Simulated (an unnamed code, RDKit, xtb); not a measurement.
**C4H8NP: which of the isomers drawn lies lowest?**

A sample of isomers of C4H8NP is drawn. Aim: find which of them has the lowest free energy at 298.15 K, then its properties. The sample is small against all isomers, and the most stable one of this formula need not be in it.

Plan: many cheap relaxations first (GFN2-xTB), then density-functional screening, relaxation at r2SCAN-D4/def2-SVP, vibrations (at GFN2-xTB) and a final energy. The numbers are computed, not measured.

**1. Possible bonding patterns**

Isomers were taken from a list of plausible structures; this is a sample, not all of them. That gives 5 candidates.

| label | SMILES | spin |
| --- | --- | --- |
| c318 | C[P@H]CCC#N | singlet |
| c394 | CC1=C(C)P1N | singlet |
| c498 | CN(C)P1C=C1 | singlet |
| c509 | C#CC[P@](C)N | singlet |
| c521 | CCN(C)C#P | singlet |

Candidates are built by distance geometry, with a force field where one applies, in up to four conformers (letters a to d).

Q: Predict the outcome of this search (final energies at CCSD(T)/def2-SVP + MP2/def2-TZVPP - MP2/def2-SVP).

| quantity | value |
| --- | --- |
| lowest structure found | C[P@H]CCC#N, singlet |
| next finalist | CC1=C(C)P1N, singlet, 17.8 kcal/mol higher in G |
| share at equilibrium, among the finalists | 100.0 % |

`C[P@H]CCC#N` comes out lowest. The margin of 17.8 kcal/mol over the next finalist is beyond the usual error of the last level; it says nothing of structures that weren't ranked. GFN2-xTB, HF/STO-3G, r2SCAN-D4/def2-SVP, r2SCAN-D4/def2-SVP, relaxed, HF/def2-SVP and MP2/def2-SVP already put its bonding pattern lowest among the structures in one piece. 4 minima inside the window were never screened. The search is not exhaustive (a finite list of starts, one conformer a finalist), so a lower isomer can't be ruled out. Only 5 drawn patterns were tried, so whole families of isomers are missing, and the result ranks this sample alone. The lowest isomer need not be the one that is made and kept in a bottle, which depends on barriers.

One program was a development build of the unnamed code.
